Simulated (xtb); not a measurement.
C3H9N, charge +1, sextet, geometry from GFN2-xTB of the parent state (a state made from the parent by changing its charge; the spin is typed: the trimethylamine cation's ground state is a doublet, and this sextet is a highly excited state). The gap is zero here, and xtb's electronic smearing spreads electrons over degenerate orbitals with fractional occupations, so this isn't a pure sextet configuration. The geometry is planar at nitrogen, unlike neutral trimethylamine's pyramidal ground state, and wasn't relaxed for the sextet.

Input for xtb:
```
$ xtb mol.xyz --gfn 1 --chrg 1 --uhf 5 --json

# file mol.xyz
13

C     -0.35994749     1.33972464     0.25749879
N     -0.00000000     0.00000000    -0.00000000
C      1.30503589    -0.44877053     0.29362609
C     -0.94508840    -0.89095411    -0.55112489
H      0.29490710     2.03132563    -0.28835847
H     -0.22048513     1.58398674     1.31862692
H     -1.39421123     1.53282426    -0.02045677
H      1.79431965    -0.84151593    -0.60718414
H      1.27892742    -1.28885482     0.99980125
H      1.91441449     0.35017434     0.71146941
H     -1.31613840    -0.51880136    -1.51493547
H     -0.52020326    -1.88299860    -0.69101265
H     -1.83153063    -0.96614026     0.09204992
```

Task: What Mulliken partial charges in atom order does xtb 6.7.1 with GFN1-xTB give?

Result: C1 0.20, N2 -0.06, C3 0.20, C4 0.20, H5 0.04, H6 0.04, H7 0.07, H8 0.04, H9 0.04, H10 0.07, H11 0.04, H12 0.07, H13 0.04

Task: Give the total energy at the level GFN1-xTB.

Result: -356.5847 eV
